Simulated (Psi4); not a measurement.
**U-r2SCAN/def2-SVPD run of SiN2H5 (SMILES N[SiH]N)**

What is the vertical ionisation energy of SiN2H5 at U-r2SCAN/def2-SVPD? 

The calculation is run with Psi4 1.11.

3 further runs of the same task are left out: 3 set aside as unsound or not needed.

## (1) The molecule

The species is SiN2H5 (8 atoms), meant as a doublet with charge 0. As SMILES, `N[SiH]N`. The shape is that of a PBE0-D4/def2-TZVP optimisation. This is one conformer, not always the lowest.

Bond lengths: N1–Si2 1.713 Å, Si2–N3 1.720 Å, N1–H4 1.008 Å, N1–H5 1.005 Å, Si2–H6 1.504 Å, N3–H7 1.008 Å, N3–H8 1.008 Å. Angles: N1–Si2–N3 106.1°, N1–Si2–H6 117.2°, N3–Si2–H6 103.6°, Si2–N1–H4 122.2°, Si2–N1–H5 121.8°, Si2–N3–H7 120.2°, Si2–N3–H8 119.6°, H4–N1–H5 112.8°, H7–N3–H8 111.5°.

## (2) A single-point energy at U-r2SCAN/def2-SVPD

h5n2si.json reads:

```json
{
 "schema_name": "qcschema_input",
 "schema_version": 1,
 "molecule": {
  "schema_name": "qcschema_molecule",
  "schema_version": 2,
  "symbols": ["N", "Si", "N", "H", "H", "H", "H", "H"],
  "geometry": [-1.94074873, 1.17559862, -1.45187658, 0.99720848, 1.09585218, -0.09580911, 1.49193878, -1.98912572, 0.80332258, -3.43533312, 0.27306543, -0.68899415, -2.45021889, 2.54999643, -2.65846671, 1.3537998, 2.55887815, 2.31510348, 1.38101185, -3.39016867, -0.48225811, 2.7758187, -2.38199978, 2.15334292],
  "molecular_charge": 0,
  "molecular_multiplicity": 2,
  "fix_symmetry": "c1",
  "fix_com": true,
  "fix_orientation": true
 },
 "driver": "energy",
 "model": {
  "method": "r2scan",
  "basis": "def2-SVPD"
 },
 "keywords": {
  "reference": "uks",
  "puream": true,
  "e_convergence": 1e-09,
  "d_convergence": 1e-08,
  "scf_type": "pk",
  "dft_radial_points": 99,
  "dft_spherical_points": 590,
  "maxiter": 100,
  "scf_properties": ["MULLIKEN_CHARGES", "LOWDIN_CHARGES", "WIBERG_LOWDIN_INDICES"]
 }
}
```

Started as:

```console
$ psi4 --qcschema h5n2si.json -n 1 --memory 2200MB
```

stdout:

```text
[...]
  Running in c1 symmetry.
[...]
  Nuclear repulsion =  111.028710903504304
[...]
  Multiplicity = 2
[...]
  Nalpha       = 17
  Nbeta        = 16
[...]
    Number of basis functions: 104
[...]
   @UKS iter   1:  -401.27788619254494    1.18370e-02   1.00215e-02 ADIIS/DIIS
[...]
   @UKS iter  14:  -401.75675139917905   -3.06954e-12   4.75290e-09 DIIS
[...]
   @S^2 Observed:                7.531677985E-01
[...]
    Orbital Energies [Eh]
    ---------------------
    Alpha Occupied:
       1A    -65.830980     2A    -14.159754     3A    -14.152629
       4A     -5.212924     5A     -3.560334     6A     -3.558230
       7A     -3.557018     8A     -0.816824     9A     -0.794028
      10A     -0.495247    11A     -0.465995    12A     -0.458323
      13A     -0.382937    14A     -0.338417    15A     -0.274169
      16A     -0.236413    17A     -0.154953
    Alpha Virtual:
      18A      0.017702    19A      0.022020    20A      0.066826
      21A      0.078421    22A      0.095483    23A      0.106478
      24A      0.107084    25A      0.127517    26A      0.139454
[...]
  @UKS Final Energy:  -401.75675139917905
   => Energetics <=
    Nuclear Repulsion Energy =            111.0287109035043045
    One-Electron Energy =                -773.4345455767710291
    Two-Electron Energy =                 297.1883146388017849
    DFT Exchange-Correlation Energy =     -36.5392313647140767
    Empirical Dispersion Energy =           0.0000000000000000
    VV10 Nonlocal Energy =                  0.0000000000000000
    Total Energy =                       -401.7567513991790520
[...]
 Multipole Moments:
 ------------------------------------------------------------------------------------
     Multipole            Electronic (a.u.)      Nuclear  (a.u.)        Total (a.u.)
 ------------------------------------------------------------------------------------
 L = 1.  Multiply by 2.5417464519 to convert [e a0] to [Debye]
 Dipole X            :        -10.6636150           10.4443274           -0.2192876
 Dipole Y            :         -9.6299039            9.2570124           -0.3728915
 Dipole Z            :          5.1901873           -5.2424781           -0.0522908
 Magnitude           :                                                    0.4357401
[...]
  Mulliken Charges: (a.u.)
   Center  Symbol    Alpha    Beta     Spin     Total
       1     N     3.54599  3.51404  0.03195 -0.06003
       2    SI     7.24758  6.45332  0.79426  0.29909
       3     N     3.61238  3.47754  0.13484 -0.08992
       4     H     0.52815  0.50058  0.02757 -0.02873
       5     H     0.51623  0.53585 -0.01963 -0.05208
       6     H     0.53225  0.46953  0.06272 -0.00178
       7     H     0.49547  0.51594 -0.02047 -0.01140
       8     H     0.52196  0.53319 -0.01124 -0.05515
   Total alpha = 17.00000, Total beta = 16.00000, Total charge = -0.00000
[...]
```

The result, in JSON:

```text
{
 "driver": "energy",
 "model": {
  "method": "r2scan",
  "basis": "def2-SVPD"
 },
 "success": true,
 "return_result": -401.75675139917905,
 "properties": {
  "calcinfo_nbasis": 104,
  "calcinfo_nmo": 104,
  "calcinfo_nalpha": 17,
  "calcinfo_nbeta": 16,
  "calcinfo_natom": 8,
  "nuclear_repulsion_energy": 111.0287109035043,
  "return_energy": -401.75675139917905,
  "scf_one_electron_energy": -773.434545576771,
  "scf_two_electron_energy": 297.1883146388018,
  "scf_xc_energy": -36.53923136471408,
  "scf_dipole_moment": [-0.21928758065586784, -0.37289152236920486, -0.0522908186944413],
  "scf_total_energy": -401.75675139917905,
  "scf_iterations": 14
 }
}
```

Run time: 76 s. Hardware: 1 thread of Intel Xeon Platinum 8488C (Sapphire Rapids), shared host; peak memory 1.1 GiB.

## (3) The singlet cation: energy and gradient at r2SCAN/def2-SVPD

h5n2si.xyz reads:

```xyz
8
H5N2Si
N     -1.027000     0.622100    -0.768300
Si     0.527700     0.579900    -0.050700
N      0.789500    -1.052600     0.425100
H     -1.817900     0.144500    -0.364600
H     -1.296600     1.349400    -1.406800
H      0.716400     1.354100     1.225100
H      0.730800    -1.794000    -0.255200
H      1.468900    -1.260500     1.139500
```

run_ase.py reads:

```python
import numpy as np
from ase.calculators.psi4 import Psi4
from ase.io import read

a = read('h5n2si.xyz')
calc = Psi4(atoms=a, method='r2scan', basis='def2-SVPD', memory='2200MB', num_threads=1, charge=1, multiplicity=1, label='h5n2si', reference='rks')
calc.psi4.set_options({'puream': True, 'e_convergence': 1e-09, 'd_convergence': 1e-08, 'scf_type': 'pk', 'dft_radial_points': 99, 'dft_spherical_points': 590})
a.calc = calc

forces = a.get_forces()
print(f'energy: {a.get_potential_energy():.6f} eV')
print('forces / eV A^-1')
print(np.round(forces, 5))
```

Started as:

```console
$ python run_ase.py
```

h5n2si.dat:

```text
[...]
  Running in c1 symmetry.
[...]
  Nuclear repulsion =  111.028710907775093
[...]
  Multiplicity = 1
[...]
  Nalpha       = 16
  Nbeta        = 16
[...]
    Number of basis functions: 104
[...]
   @RKS iter   1:  -401.04083627829897    2.48887e-01   9.59161e-03 ADIIS/DIIS
[...]
   @RKS iter  12:  -401.48920378593482   -2.16005e-11   9.89548e-09 DIIS
[...]
    Orbital Energies [Eh]
    ---------------------
    Doubly Occupied:
       1A    -66.118838     2A    -14.410748     3A    -14.384269
       4A     -5.498089     5A     -3.847632     6A     -3.841342
       7A     -3.840030     8A     -1.050337     9A     -1.019344
      10A     -0.732176    11A     -0.693906    12A     -0.677479
      13A     -0.615426    14A     -0.579310    15A     -0.505280
      16A     -0.458733
[...]
  @RKS Final Energy:  -401.48920378593482
   => Energetics <=
    Nuclear Repulsion Energy =            111.0287109077750927
    One-Electron Energy =                -765.2202959982184893
    Two-Electron Energy =                 288.9199439346637064
    DFT Exchange-Correlation Energy =     -36.2175626301551787
    Empirical Dispersion Energy =           0.0000000000000000
    VV10 Nonlocal Energy =                  0.0000000000000000
    Total Energy =                       -401.4892037859348193
[...]
 Multipole Moments:
 ------------------------------------------------------------------------------------
     Multipole            Electronic (a.u.)      Nuclear  (a.u.)        Total (a.u.)
 ------------------------------------------------------------------------------------
 L = 1.  Multiply by 2.5417464519 to convert [e a0] to [Debye]
 Dipole X            :          1.4296915           -1.0399584            0.3897331
 Dipole Y            :          1.0770150           -0.9494806            0.1275344
 Dipole Z            :         -0.8564968            0.7702429           -0.0862539
 Magnitude           :                                                    0.4190426
[...]
  -Total Gradient:
     Atom            X                  Y                   Z
    ------   -----------------  -----------------  -----------------
       1       -0.033806563544    -0.019317930926     0.004946797895
       2        0.049298244669     0.040543886856    -0.039279998514
       3       -0.009661959431    -0.031611713815     0.017604056207
       4        0.002415614806     0.012563975760    -0.000118316277
       5        0.006332526883    -0.007008655505     0.005582509721
       6       -0.012424622470    -0.011137013970     0.015330437539
       7        0.006161449867     0.011870838659     0.004033724335
       8       -0.008337512628     0.004083356307    -0.007862985167
[...]
```

Standard output:

```text
energy: -10925.077709 eV
forces / eV A^-1
[[ 1.7384   0.99337 -0.25437]
 [-2.53502 -2.08485  2.01986]
 [ 0.49684  1.62554 -0.90524]
 [-0.12422 -0.64607  0.00608]
 [-0.32563  0.3604  -0.28706]
 [ 0.6389   0.57269 -0.78832]
 [-0.31683 -0.61042 -0.20742]
 [ 0.42873 -0.20997  0.40433]]
```

Wall time 53 s (1 thread of Intel Xeon Platinum 8488C (Sapphire Rapids), shared host); peak memory 1.1 GiB.

## (4) What came out

At U-r2SCAN/def2-SVPD:

| quantity | value |
| --- | --- |
| doublet SiN2H5: total energy | -401.75675 Eh |
| doublet SiN2H5: dipole moment | 1.11 D |
| doublet SiN2H5: HOMO energy (highest over α and β) | -4.22 eV |
| doublet SiN2H5: LUMO energy (lowest over α and β) | -1.81 eV |
| doublet SiN2H5: ⟨S²⟩ | 0.753 |
| singlet cation: total energy | -401.48920 Eh |
| singlet cation: HOMO energy | -12.48 eV |
| singlet cation: LUMO energy | -10.06 eV |
| singlet cation: HOMO–LUMO gap | 2.42 eV |
| singlet cation: largest force on an atom | 3.854 eV/Å |
| vertical ionisation energy (to the singlet cation) | 7.280 eV |

Removing an electron at fixed nuclei costs 7.28 eV (168 kcal/mol). Only the singlet of the ionised species was computed; a triplet could lie lower. Mulliken charges (doublet SiN2H5) run from -0.09 on N3 to +0.30 on Si2; in a basis this large or diffuse they mean little.
